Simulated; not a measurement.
This script for a ladder of methods at one geometry of C₄H₆O, SMILES C=CC=CO with the DFT code, driven from Python holds a mistake.

`methods_c4h6o.py`:
```python
from pathlib import Path

import dft as az
import numpy as np

BASIS = "def2-SVP"
OCCUPATIONS = "fermi_dirac"
SIGMA = 0.1

c4h6o = (
    az.Crystal.molecule()
    .atom("C", (-0.975, 1.4754, 1.2176))
    .atom("C", (-0.6798, 0.3097, 0.7454))
    .atom("C", (0.2518, 0.1245, -0.327))
    .atom("C", (0.7082, -1.0697, -0.7784))
    .atom("O", (1.5506, -1.2381, -1.7987))
    .atom("H", (-0.5984, 2.4506, 0.8028))
    .atom("H", (-1.7244, 1.6203, 2.0091))
    .atom("H", (-1.0946, -0.5548, 1.178))
    .atom("H", (0.7471, 1.0225, -0.7111))
    .atom("H", (0.2383, -2.0152, -0.3806))
    .atom("H", (1.6416, -2.1823, -1.9363))
)

job = c4h6o.calculation()
job = job.basis(gaussian=BASIS)
job = job.occupations(OCCUPATIONS, width=SIGMA)

print("functional    E (Ha)        dipole (D)   HOMO (eV)  LUMO (eV)")
for name in ["pbe0", "cam_b3lyp", "lda", "hse06", "blyp", "lc_wpbe"]:
    data = job.functional(name).forces().orbitals().run(threads=1, runs_dir="runs").report
    lines = Path(data["orbitals_path"]).read_text().splitlines()
    field_of = lambda key: [line.split("=")[1].strip() for line in lines if line.startswith(key)]
    orbitals = [(27.211386 * float(e), s, float(n)) for e, s, n in zip(field_of("Ene="), field_of("Spin="), field_of("Occup="))]
    homo = max(e for e, _, n in orbitals if n > 0.5)
    lumo = min(e for e, _, n in orbitals if n < 0.5)
    dipole = 4.803205 * np.linalg.norm(data["charge_distribution"]["dipole_moment_e_ang"])
    print(f"{name:10s} {data['free_energy_ev'] / 27.211386246:14.6f} {dipole:9.3f} {homo:11.3f} {lumo:10.3f}")
```

```console
$ python methods_c4h6o.py
functional    E (Ha)        dipole (D)   HOMO (eV)  LUMO (eV)
Traceback (most recent call last):
  File "methods_c4h6o.py", line 31, in <module>
    data = job.functional(name).forces().orbitals().run(threads=1, runs_dir="runs").report
           ~~~~~~~~~~~~~~~~~~~~~~~~~~~~~~~~~~~~~~~~~~~~^^^^^^^^^^^^^^^^^^^^^^^^^^^^
  ...
dft.RefusalError: invalid value for `basis.gaussian`: such a run doesn't read scf.occupations; remove what it names
```
(Library frames cut from the traceback.)

Why does it end like this?

The fault: in this program a Gaussian-basis run takes no smearing. The correction:

```diff
--- before
+++ after
@@ -6,4 +6,2 @@
 BASIS = "def2-SVP"
-OCCUPATIONS = "fermi_dirac"
-SIGMA = 0.1
 
@@ -24,5 +22,3 @@
 
-job = c4h6o.calculation()
-job = job.basis(gaussian=BASIS)
-job = job.occupations(OCCUPATIONS, width=SIGMA)
+job = c4h6o.calculation().basis(gaussian=BASIS)
```

After the fix:

```console
$ python methods_c4h6o.py
functional    E (Ha)        dipole (D)   HOMO (eV)  LUMO (eV)
pbe0          -230.762353     2.361      -5.878     -0.069
cam_b3lyp     -230.911001     2.338      -7.060      1.103
lda           -229.033124     2.464      -4.959     -1.155
hse06         -230.750188     2.363      -5.488     -0.446
blyp          -230.939291     2.421      -4.599     -0.771
lc_wpbe       -230.877486     2.340      -8.384      2.148
```

What to keep in mind:
- Total energies depend on the basis set; only differences at equal settings carry meaning.
- The geometry is a force-field or estimated start, not a minimum of this method, and the basis set is short of its limit. A lower total doesn't mark the better method: functionals have no common bound, and MP2 and coupled cluster aren't variational.
- Levels such as HOMO and LUMO are orbital energies: with these approximate functionals they aren't the ionisation energy and electron affinity, and their gap isn't the fundamental gap.
- hse06 follows the composition of plane-wave codes, whose totals differ by tens of mHa, up to about 0.1 Ha, from the form usual in Gaussian-basis programs (wpbeh).
- The whole script took 21 s on 1 thread of Arm Neoverse V1, on a shared host, peak memory 0.27 GiB.
